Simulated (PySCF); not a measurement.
All of these have the formula C5H12O. Theory: TDDFT CAM-B3LYP/def2-SVPD, vertical, gas phase, core orbitals frozen in the response in PySCF 2.14.0, density-fitted response routines. Geometries: PBE0-D3(BJ)/def2-SVP; one conformer of each isolated species. Triplets are in the Tamm–Dancoff approximation.

A. `CCC(O)CC`
B. `C(C)COCC`
C. `C[C@H](CCC)O`
D. `CCOC(C)C`

Lowest singlet levels (six at most, fewer where fewer were computed) with oscillator strengths:

1. 7.13 eV (f 0.008); 8.19 eV (f 0.000); 8.45 eV (f 0.019); 8.48 eV (f 0.008); 8.68 eV (f 0.003); 9.05 eV (f 0.003); T1 6.84 eV
2. 7.20 eV (f 0.012); 7.96 eV (f 0.012); 8.03 eV (f 0.037); 8.13 eV (f 0.016); 8.75 eV (f 0.008); 9.01 eV (f 0.007); T1 7.05 eV
3. 6.99 eV (f 0.009); 8.44 eV (f 0.017); 8.48 eV (f 0.041); 8.55 eV (f 0.051); 8.71 eV (f 0.018); 8.91 eV (f 0.006); T1 6.70 eV
4. 7.17 eV (f 0.029); 7.96 eV (f 0.001); 8.16 eV (f 0.035); 8.25 eV (f 0.061); 8.50 eV (f 0.001); 8.97 eV (f 0.021); T1 6.98 eV

Question: Match each spectrum to its molecule.

Answer: 1 = A, 2 = D, 3 = C, 4 = B.
- A: S1 at 7.13 eV, HOMO→LUMO (78%); Löwdin shares by element: HOMO oxygen 52%, carbon 33% or more; LUMO carbon 20% or more, oxygen 15%, hydrogen 12% or more (atoms not listed hold the other 53%); HOMO -9.31 and LUMO 1.21 eV; point group Cs, 1 of its 6 listed states under f = 0.0005.
- B: S1 at 7.17 eV, HOMO→LUMO (77%), HOMO→LUMO+1 (9%); Löwdin shares by element: HOMO oxygen 56%, carbon 21% or more, hydrogen 5% or more (atoms not listed hold the other 18%); LUMO carbon 44% or more (atoms not listed hold the other 55%); HOMO -8.82 and LUMO 1.43 eV; point group Cs.
- C: S1 at 6.99 eV, HOMO→LUMO (84%); Löwdin shares by element: HOMO oxygen 55%, carbon 25% or more, hydrogen 8% or more; LUMO oxygen 24%, carbon 24% or more, hydrogen 14% or more (atoms not listed hold the other 38%); HOMO -9.33 and LUMO 1.18 eV.
- D: S1 at 7.20 eV, HOMO→LUMO (90%); Löwdin shares by element: HOMO oxygen 56%, carbon 26% or more (atoms not listed hold the other 18%); LUMO carbon 43% or more (atoms not listed hold the other 57%); HOMO -8.76 and LUMO 1.40 eV.
A and B have S1 within 0.05 eV of each other; their strongest listed levels stand at 8.45 eV (f 0.019) and 8.25 eV (f 0.061).
A and C have S1 within 0.14 eV of each other; their strongest listed levels stand at 8.45 eV (f 0.019) and 8.55 eV (f 0.051).
A and D have S1 within 0.08 eV of each other; their strongest listed levels stand at 8.45 eV (f 0.019) and 8.03 eV (f 0.037).
B and D have S1 within 0.03 eV of each other; their strongest listed levels stand at 8.25 eV (f 0.061) and 8.03 eV (f 0.037).

Cost: 4 timed runs behind this (TDDFT CAM-B3LYP/def2-SVPD; inputs of 18 atoms) took 2.1 to 2.9 min of wall time each, on one thread of Arm Neoverse N1 (where recorded). Some hosts were shared with other jobs.
